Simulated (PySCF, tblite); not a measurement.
# C₃BN₃: Lewis adducts, NMR shifts, part 3 of 4

tblite 0.8.0 and PySCF 2.14.0. Atoms count from 0.

## 22. Relaxing the molecule with GFN2-xTB

This step treats C8H5BN4, `N#C[B-](C#N)(C#N)[n+]1ccccc1`.

What the job is given:

```
{"job": {"kind": "relax", "xc": "GFN2-xTB", "basis": "xTB"}, "charge": 0, "multiplicity": 1}
N     -0.197600     2.672600    -0.115900
C     -0.134400     1.531000    -0.090300
B      0.017200    -0.006900    -0.004700
C      1.379000    -0.636200    -0.005300
N      2.428000    -1.149400     0.044600
C     -1.267600    -0.869800     0.019500
N     -2.211100    -1.521600     0.042600
N      0.077100    -0.159600     1.614400
C      0.166000    -1.378500     2.170400
C      0.207200    -1.576700     3.556500
C      0.171700    -0.463200     4.378700
C      0.074600     0.796900     3.805500
C      0.018700     0.893800     2.430300
H      0.191900    -2.229100     1.478100
H      0.283600    -2.568400     3.957200
H      0.216500    -0.571100     5.492800
H      0.051200     1.714500     4.419300
H     -0.048900     1.858500     1.922200
```

What it wrote:

```text
step      E/eV     max force
  0    -882.68693    4.596
  1    -882.63231   12.082
  2    -883.16449    1.655
  3    -883.28337    1.978
  4    -883.30097    3.086
  5    -883.37577    0.557
  6    -883.39664    0.592
  7    -883.43219    1.006
  8    -883.46726    2.149
  9    -883.51674    0.924
 10    -883.55105    0.805
 11    -883.58311    0.947
 12    -883.61783    1.040
 13    -883.65917    1.241
 14    -883.69582    0.941
 15    -883.71699    0.259
 16    -883.72532    0.380
 17    -883.73554    0.538
 18    -883.74449    0.359
 19    -883.75412    0.263
 20    -883.75802    0.141
 21    -883.76037    0.158
 22    -883.76280    0.134
 23    -883.76535    0.124
 24    -883.76670    0.079
 25    -883.76767    0.073
 26    -883.76859    0.086
 27    -883.76956    0.143
 28    -883.77044    0.119
 29    -883.77130    0.195
 30    -883.77225    0.107
 31    -883.77336    0.103
 32    -883.77411    0.077
 33    -883.77456    0.065
 34    -883.77496    0.056
 35    -883.77557    0.098
 36    -883.77638    0.110
 37    -883.77724    0.079
 38    -883.77802    0.111
 39    -883.77877    0.117
 40    -883.77947    0.084
 41    -883.77997    0.060
 42    -883.78023    0.044
 43    -883.78037    0.051
 44    -883.78048    0.044
 45    -883.78057    0.026
 46    -883.78061    0.014
 47    -883.78062    0.007
```

Along the way: (not every step is listed) (the energy doesn't fall at every step)

```
step  energy from step 0 (eV)  largest force (eV/Å)
   0                   0.0000                4.5958
   1                   0.0546               12.0821
   2                  -0.4776                1.6555
   3                  -0.5964                1.9778
   4                  -0.6140                3.0857
   5                  -0.6888                0.5574
   6                  -0.7097                0.5916
   7                  -0.7453                1.0062
   8                  -0.7803                2.1495
  11                  -0.8962                0.9474
  14                  -1.0089                0.9411
  17                  -1.0486                0.5383
  20                  -1.0711                0.1407
  23                  -1.0784                0.1242
  26                  -1.0817                0.0860
  29                  -1.0844                0.1952
  32                  -1.0872                0.0766
  35                  -1.0886                0.0978
  38                  -1.0911                0.1113
  41                  -1.0930                0.0601
  42                  -1.0933                0.0437
  43                  -1.0934                0.0515
  44                  -1.0936                0.0443
  45                  -1.0936                0.0263
  46                  -1.0937                0.0136
  47                  -1.0937                0.0066
```

Distances of close pairs at the start and the end, largest changes first:

```
   bond  before (Å)  after (Å)  change (Å)
  B2–C3       1.500      1.559      +0.059
  B2–N7       1.627      1.577      -0.050
C10–H15       1.120      1.079      -0.042
C11–H16       1.104      1.078      -0.026
  C3–N4       1.169      1.145      -0.023
  C8–C9       1.401      1.379      -0.021
 C8–H13       1.097      1.081      -0.017
C12–H17       1.092      1.081      -0.011
```

The next job starts from the end point, and lists it.

## 23. Vibrational analysis with GFN2-xTB

What the job is given:

```
{"job": {"kind": "ir", "xc": "GFN2-xTB", "basis": "xTB"}, "charge": 0, "multiplicity": 1}
N     -0.205291     2.562220    -0.498829
C     -0.113968     1.463291    -0.184802
B      0.014733    -0.021600     0.255190
C      1.337854    -0.650259    -0.279409
N      2.313922    -1.132325    -0.635639
C     -1.204022    -0.861528    -0.235282
N     -2.097788    -1.497842    -0.564703
N      0.061998    -0.144511     1.826940
C      0.151409    -1.363523     2.360263
C      0.208036    -1.556999     3.724879
C      0.172015    -0.452284     4.565170
C      0.080420     0.808908     3.996213
C      0.025972     0.923638     2.620048
H      0.178018    -2.193957     1.669469
H      0.280248    -2.557124     4.119643
H      0.214888    -0.572676     5.636252
H      0.051504     1.696928     4.606452
H     -0.046799     1.886436     2.134032
```

What it wrote:

```text
mode    cm-1     km/mol
  1       9.7      0.01
  2      63.2      0.01
  3      85.6      4.29
  4      95.9      5.83
  5      99.8     13.59
  6     117.1     13.36
  7     192.2      0.55
  8     266.3      0.05
  9     318.1      0.24
 10     357.2      0.01
 11     359.9      1.09
 12     375.4      1.44
 13     427.3      0.38
 14     476.1      0.01
 15     481.5      3.42
 16     486.8      4.39
 17     488.2      1.86
 18     613.3      0.21
 19     631.0      2.56
 20     674.7     18.42
 21     752.5     20.15
 22     813.0     10.02
 23     887.3      0.01
 24     915.1      0.01
 25     928.2      0.03
 26     938.8      0.08
 27     988.1      1.77
 28    1003.3      0.02
 29    1020.8      7.04
 30    1089.8      0.70
 31    1107.3      4.05
 32    1115.3      0.82
 33    1162.4      0.13
 34    1207.8      0.95
 35    1277.0      1.03
 36    1313.5      4.43
 37    1421.2     14.38
 38    1440.3      5.82
 39    1562.2      0.92
 40    1587.2      2.05
 41    2356.9    165.96
 42    2357.6    205.72
 43    2378.7     57.86
 44    3088.7      2.02
 45    3094.0      0.11
 46    3104.5      1.59
 47    3118.9      3.54
 48    3122.4      2.47
ZPE 309.666  H(298)-E 344.337  G(298)-E 209.017 kJ/mol  S 453.86 J/(mol K)
```

The strongest bands and the atoms that carry them (share of the mass-weighted mode):

```
cm⁻¹  km/mol                                  atoms
 100    13.6              N6 31 %, N4 28 %, N0 10 %
 117    13.4                                N0 50 %
 675    18.4   N7 21 %, C11 12 %, C9 12 %, H13 11 %
 752    20.1  H14 18 %, H16 18 %, H15 17 %, N7 12 %
1421    14.4   C9 16 %, C11 15 %, N7 14 %, C12 12 %
2357   166.0     C1 38 %, N0 28 %, C5 17 %, N6 12 %
2358   205.7     C3 34 %, N4 25 %, C5 21 %, N6 15 %
2379    57.9     C3 21 %, C5 20 %, C1 17 %, N4 15 %
```

## 24. Optimising the geometry at PBE0-D3(BJ)/ma-def2-SVP

This step treats C₈H₅BN₄, `N#C[B-](C#N)(C#N)[n+]1ccccc1`.

Settings changed since step 23:

```diff
@@ -1,2 +1,2 @@
-{"job": {"kind": "ir", "xc": "GFN2-xTB", "basis": "xTB"}, "charge": 0, "multiplicity": 1}
+{"job": {"xc": "PBE0", "basis": "ma-def2-SVP", "d3": "d3bj", "grid": 1, "kind": "geom"}, "charge": 0, "multiplicity": 1}
 N     -0.205291     2.562220    -0.498829
```

What it wrote:

```text
step   0  E = -550.70455088  max force = 0.029781
step   1  E = -550.70828559  max force = 0.003800
step   2  E = -550.70836692  max force = 0.000547
step   3  E = -550.70837830  max force = 0.000367
optimisation converged
```

Wall time 2.5 min (1 thread of Arm Neoverse V2, shared host); peak memory 1.4 GiB.

Along the way:

```
step  energy from step 0 (eV)  largest force component (eV/Å)
   0                   0.0000                          1.5314
   1                  -0.1016                          0.1954
   2                  -0.1038                          0.0281
   3                  -0.1041                          0.0189
```

Distances of close pairs at the start and the end, largest changes first:

```
   bond  before (Å)  after (Å)  change (Å)
  B2–N7       1.577      1.611      +0.033
  C1–B2       1.554      1.580      +0.026
  B2–C5       1.559      1.585      +0.026
  B2–C3       1.559      1.585      +0.026
C10–H15       1.079      1.092      +0.014
  C3–N4       1.145      1.159      +0.013
  C5–N6       1.146      1.159      +0.013
 C9–H14       1.078      1.090      +0.013
```

The final coordinates are the input of the step that follows.

```
                         at the end point                value
rotational constants (GHz, main isotopes)  1.103, 0.635, 0.572
                        dipole moment (D)                11.22
```

## 25. Single point (C₈H₅BN₄): wB97X-D3(BJ)/ma-def2-SVP

Geometry: PBE0-D3(BJ)/ma-def2-SVP.

What the job is given:

```
{"job": {"kind": "sp", "xc": "wB97X", "basis": "ma-def2-SVP", "d3": "d3bj", "grid": 2}, "charge": 0, "multiplicity": 1}
N     -0.200305     2.599763    -0.451902
C     -0.105523     1.474197    -0.193186
B      0.026934    -0.044811     0.220841
C      1.380265    -0.677472    -0.308453
N      2.376292    -1.163898    -0.646401
C     -1.227213    -0.891247    -0.250920
N     -2.142904    -1.537235    -0.545963
N      0.070448    -0.143901     1.827950
C      0.157927    -1.371739     2.369945
C      0.203648    -1.553174     3.740565
C      0.157381    -0.433685     4.571041
C      0.067684     0.830702     3.996771
C      0.025707     0.941808     2.614372
H      0.189560    -2.208523     1.669664
H      0.274085    -2.563415     4.144800
H      0.191427    -0.548489     5.656691
H      0.029214     1.734656     4.605335
H     -0.045424     1.904987     2.105711
```

What it wrote:

```text
coarse grid: 17128 points
cycle   1  E = -551.3252859914  dE =  2.509e+00  |g| = 8.242e-01  |ddm| = 7.972e+00
cycle   2  E = -551.1086449080  dE =  2.166e-01  |g| = 1.384e+00  |ddm| = 3.971e+00
cycle   3  E = -551.5161900468  dE = -4.075e-01  |g| = 7.783e-02  |ddm| = 2.208e+00
cycle   4  E = -551.5178687142  dE = -1.679e-03  |g| = 4.321e-02  |ddm| = 4.820e-01
cycle   5  E = -551.5183455803  dE = -4.769e-04  |g| = 7.575e-03  |ddm| = 1.458e-01
cycle   6  E = -551.5183605998  dE = -1.502e-05  |g| = 4.305e-03  |ddm| = 3.218e-02
cycle   7  E = -551.5183652867  dE = -4.687e-06  |g| = 8.789e-04  |ddm| = 9.586e-03
final grid: 171704 points
cycle   8  E = -551.5642328808  dE = -2.363e-05  |g| = 2.201e-03  |ddm| = 1.105e-01
cycle   9  E = -551.5642335642  dE = -6.834e-07  |g| = 1.965e-03  |ddm| = 1.411e-02
cycle  10  E = -551.5642343240  dE = -7.598e-07  |g| = 5.485e-04  |ddm| = 4.266e-03
cycle  11  E = -551.5642343830  dE = -5.899e-08  |g| = 3.336e-04  |ddm| = 1.410e-03
cycle  12  E = -551.5642344073  dE = -2.426e-08  |g| = 9.734e-05  |ddm| = 7.139e-04
cycle  13  E = -551.5642344100  dE = -2.713e-09  |g| = 2.505e-05  |ddm| = 2.682e-04
converged SCF energy = -551.5642344100
```

Wall time 32 s (1 thread of Arm Neoverse V2, shared host); peak memory 1.3 GiB.

## 26. Single point (C5H5N): wB97X-D3(BJ)/ma-def2-SVP

Geometry: PBE0-D3(BJ)/ma-def2-SVP.

What the job is given:

```
{"job": {"kind": "sp", "xc": "wB97X", "basis": "ma-def2-SVP", "d3": "d3bj", "grid": 2}, "charge": 0, "multiplicity": 1}
N     -1.575097    -0.277101    -0.003230
C     -0.700341    -1.280400     0.004951
C      0.683027    -1.095385     0.004085
C      1.176208     0.207277    -0.005810
C      0.267726     1.263186    -0.014406
C     -1.095650     0.964622    -0.012677
H     -1.121415    -2.292274     0.012693
H      1.353770    -1.957162     0.011106
H      2.252755     0.396779    -0.006788
H      0.604063     2.302161    -0.022385
H     -1.836704     1.772124    -0.019367
```

What it wrote:

```text
coarse grid: 9592 points
cycle   1  E = -248.1646787846  dE =  1.234e+00  |g| = 3.105e-01  |ddm| = 4.784e+00
cycle   2  E = -248.1817137132  dE = -1.703e-02  |g| = 2.531e-01  |ddm| = 1.084e+00
cycle   3  E = -248.1941962076  dE = -1.248e-02  |g| = 5.308e-02  |ddm| = 4.810e-01
cycle   4  E = -248.1949072705  dE = -7.111e-04  |g| = 1.903e-02  |ddm| = 1.167e-01
cycle   5  E = -248.1950031530  dE = -9.588e-05  |g| = 5.750e-03  |ddm| = 4.438e-02
cycle   6  E = -248.1950137757  dE = -1.062e-05  |g| = 1.319e-03  |ddm| = 1.589e-02
cycle   7  E = -248.1950146442  dE = -8.686e-07  |g| = 6.276e-04  |ddm| = 5.768e-03
final grid: 93896 points
cycle   8  E = -248.2187009960  dE = -1.139e-05  |g| = 1.541e-03  |ddm| = 3.861e-02
cycle   9  E = -248.2187014717  dE = -4.758e-07  |g| = 1.013e-03  |ddm| = 5.407e-03
cycle  10  E = -248.2187017019  dE = -2.302e-07  |g| = 1.873e-04  |ddm| = 1.302e-03
cycle  11  E = -248.2187017096  dE = -7.722e-09  |g| = 1.404e-04  |ddm| = 6.480e-04
cycle  12  E = -248.2187017142  dE = -4.526e-09  |g| = 1.302e-05  |ddm| = 2.263e-04
converged SCF energy = -248.2187017142
```

Wall time 4 s (1 thread of Arm Neoverse V2, shared host); peak memory 0.68 GiB.

## 27. Geometry optimisation with GFN2-xTB

This step treats C₄H₃BN₃−, `C[B-](C#N)(C#N)C#N`.

What the job is given:

```
{"job": {"kind": "relax", "xc": "GFN2-xTB", "basis": "xTB"}, "charge": -1, "multiplicity": 1}
N     -0.197600     2.672600    -0.115900
C     -0.134400     1.531000    -0.090300
B      0.017200    -0.006900    -0.004700
C      1.379000    -0.636200    -0.005300
N      2.428000    -1.149400     0.044600
C     -1.267600    -0.869800     0.019500
N     -2.211100    -1.521600     0.042600
C      0.174400     0.094800    -1.641100
H      1.233000    -0.084400    -1.939200
H     -0.472900    -0.694000    -2.131800
H     -0.163700     1.081700    -2.020400
```

What it wrote:

```text
step      E/eV     max force
  0    -548.63606    3.759
  1    -548.84830    7.008
  2    -549.34547    2.417
  3    -549.41204    5.851
  4    -549.63183    1.473
  5    -549.69286    0.902
  6    -549.73818    1.707
  7    -549.80725    1.402
  8    -549.86613    0.823
  9    -549.94107    0.877
 10    -549.97389    0.938
 11    -550.07199    2.008
 12    -550.13455    1.397
 13    -550.20408    0.776
 14    -550.22499    0.432
 15    -550.20566    2.273
 16    -550.24735    0.312
 17    -550.25389    0.215
 18    -550.26500    0.488
 19    -550.26888    0.214
 20    -550.27254    0.089
 21    -550.27309    0.070
 22    -550.27344    0.058
 23    -550.27381    0.054
 24    -550.27407    0.042
 25    -550.27423    0.050
 26    -550.27441    0.052
 27    -550.27477    0.082
 28    -550.27541    0.111
 29    -550.27629    0.105
 30    -550.27704    0.082
 31    -550.27748    0.064
 32    -550.27780    0.058
 33    -550.27824    0.063
 34    -550.27872    0.083
 35    -550.27906    0.084
 36    -550.27926    0.065
 37    -550.27946    0.046
 38    -550.27983    0.067
 39    -550.28047    0.102
 40    -550.28143    0.140
 41    -550.28263    0.226
 42    -550.28395    0.207
 43    -550.28628    0.214
 44    -550.28707    0.370
 45    -550.29322    0.233
 46    -550.29618    0.260
 47    -550.29812    0.150
 48    -550.29970    0.131
 49    -550.30274    0.213
 50    -550.30472    0.189
 51    -550.30607    0.063
 52    -550.30643    0.051
 53    -550.30669    0.058
 54    -550.30708    0.073
 55    -550.30760    0.089
 56    -550.30804    0.069
 57    -550.30828    0.052
 58    -550.30841    0.033
 59    -550.30853    0.033
 60    -550.30868    0.037
 61    -550.30884    0.037
 62    -550.30893    0.027
 63    -550.30898    0.027
 64    -550.30903    0.019
 65    -550.30908    0.019
 66    -550.30911    0.012
 67    -550.30913    0.012
 68    -550.30914    0.014
 69    -550.30916    0.016
 70    -550.30919    0.019
 71    -550.30922    0.015
 72    -550.30924    0.016
 73    -550.30926    0.017
 74    -550.30928    0.020
 75    -550.30932    0.021
 76    -550.30936    0.018
 77    -550.30938    0.009
```

The steps of the relaxation: (not every step is listed)

```
step  energy from step 0 (eV)  largest force (eV/Å)
   0                   0.0000                3.7592
   1                  -0.2122                7.0079
   2                  -0.7094                2.4170
   3                  -0.7760                5.8515
   4                  -0.9958                1.4730
   5                  -1.0568                0.9022
   6                  -1.1021                1.7067
   7                  -1.1712                1.4019
   8                  -1.2301                0.8232
  14                  -1.5889                0.4321
  20                  -1.6365                0.0886
  26                  -1.6383                0.0517
  32                  -1.6417                0.0582
  38                  -1.6438                0.0675
  44                  -1.6510                0.3700
  50                  -1.6687                0.1889
  56                  -1.6720                0.0687
  62                  -1.6729                0.0266
  68                  -1.6731                0.0139
  72                  -1.6732                0.0164
  73                  -1.6732                0.0169
  74                  -1.6732                0.0202
  75                  -1.6733                0.0207
  76                  -1.6733                0.0179
  77                  -1.6733                0.0094
```

Distances of close pairs at the start and the end, largest changes first:

```
  bond  before (Å)  after (Å)  change (Å)
 B2–C3       1.500      1.559      +0.059
 C7–H9       1.132      1.091      -0.041
 C7–H8       1.114      1.091      -0.023
C7–H10       1.110      1.091      -0.019
 C3–N4       1.169      1.152      -0.017
 C1–B2       1.548      1.559      +0.011
 B2–C5       1.548      1.559      +0.011
 N0–C1       1.144      1.152      +0.008
```

The end geometry stands in the next job.

## 28. Vibrational analysis with GFN2-xTB

What the job is given:

```
{"job": {"kind": "ir", "xc": "GFN2-xTB", "basis": "xTB"}, "charge": -1, "multiplicity": 1}
N      0.011736     2.573144     0.542455
C      0.029209     1.490771     0.148625
B      0.055661     0.035623    -0.409834
C      1.291148    -0.698469     0.195401
N      2.210369    -1.242170     0.627121
C     -1.234325    -0.697561     0.068422
N     -2.192621    -1.240880     0.405127
C      0.138167     0.047698    -2.057402
H      1.037968     0.556996    -2.406396
H      0.157513    -0.966353    -2.460116
H     -0.720446     0.559057    -2.495464
```

What it wrote:

```text
mode    cm-1     km/mol
  1      93.2      3.73
  2      93.5      3.64
  3     119.4     16.44
  4     137.2      0.00
  5     167.1      2.68
  6     167.2      2.65
  7     324.5      0.00
  8     414.8      2.64
  9     414.9      2.57
 10     488.5      4.90
 11     498.5      2.06
 12     498.9      2.07
 13     565.0      5.98
 14     815.6      8.62
 15     816.1      8.73
 16     951.7     18.98
 17    1032.8     17.06
 18    1033.6     16.98
 19    1375.7      5.14
 20    1530.3      0.58
 21    1530.7      0.48
 22    2320.8    309.16
 23    2321.1    309.68
 24    2346.4     62.90
 25    2973.6    107.33
 26    2974.3    107.53
 27    2993.0     63.96
ZPE 173.447  H(298)-E 199.656  G(298)-E 87.932 kJ/mol  S 374.72 J/(mol K)
```

The strongest bands and the atoms that carry them (share of the mass-weighted mode):

```
cm⁻¹  km/mol                               atoms
 952    19.0                    B2 73 %, C7 18 %
1033    17.1                   B2 62 %, H10 12 %
2321   309.2           C3 39 %, N4 28 %, C1 12 %
2321   309.7  C5 31 %, C1 26 %, N6 23 %, N0 19 %
2346    62.9  C5 20 %, C1 20 %, C3 19 %, N6 14 %
2974   107.3                    H9 48 %, H8 43 %
2974   107.5          H10 59 %, H8 19 %, H9 13 %
2993    64.0          H10 34 %, H9 32 %, H8 32 %
```

## 29. Relaxing the molecule at PBE0-D3(BJ)/ma-def2-SVP

This step treats C₄H₃BN₃−, `C[B-](C#N)(C#N)C#N`.

Settings changed since step 28:

```diff
@@ -1,2 +1,2 @@
-{"job": {"kind": "ir", "xc": "GFN2-xTB", "basis": "xTB"}, "charge": -1, "multiplicity": 1}
+{"job": {"xc": "PBE0", "basis": "ma-def2-SVP", "d3": "d3bj", "grid": 1, "kind": "geom"}, "charge": -1, "multiplicity": 1}
 N      0.011736     2.573144     0.542455
```

What it wrote:

```text
step   0  E = -342.79448634  max force = 0.023485
step   1  E = -342.79782638  max force = 0.002719
step   2  E = -342.79786813  max force = 0.000316
step   3  E = -342.79787476  max force = 0.000284
optimisation converged
```

Wall time 30 s (1 thread of Arm Neoverse V2, shared host); peak memory 0.61 GiB.

Along the way:

```
step  energy from step 0 (eV)  largest force component (eV/Å)
   0                   0.0000                          1.2076
   1                  -0.0909                          0.1398
   2                  -0.0920                          0.0162
   3                  -0.0922                          0.0146
```

Close pairs (by a distance rule), those that changed most:

```
  bond  before (Å)  after (Å)  change (Å)
 B2–C5       1.559      1.601      +0.042
 C1–B2       1.559      1.600      +0.041
 B2–C3       1.559      1.601      +0.041
 B2–C7       1.650      1.632      -0.017
C7–H10       1.091      1.101      +0.010
 C7–H8       1.091      1.101      +0.010
 C7–H9       1.091      1.101      +0.010
 C5–N6       1.152      1.162      +0.010
```

The next job starts from the end point, and lists it.

```
                         at the end point                value
  point group (found at 0.08 Å tolerance)                  C3v
rotational constants (GHz, main isotopes)  1.911, 1.904, 1.363
```

[end of part 3 of 4]
